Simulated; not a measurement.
Tetradymite Bi2Se3

All values below come from PBE (plane waves, PAW).

Cell: relaxed at this level.

```yaml
interlayer_binding_energy: 1.0 meV/Å²
layer_repeat_distance: 10.488 Å
gap_between_the_layers: 3.462 Å
```

Note: the cell comes from a level without a dispersion term, which matters for the spacing of layers, chains or molecules; the cell has widely spaced layers and the level no dispersion term, so their spacing and the moduli can rest on weak binding.

Spin–orbit coupling is not included; with these elements it can move the gap by several tenths of an eV or more.

It cost very roughly 14 core-minutes of CPU time.

The program is a first-principles code.
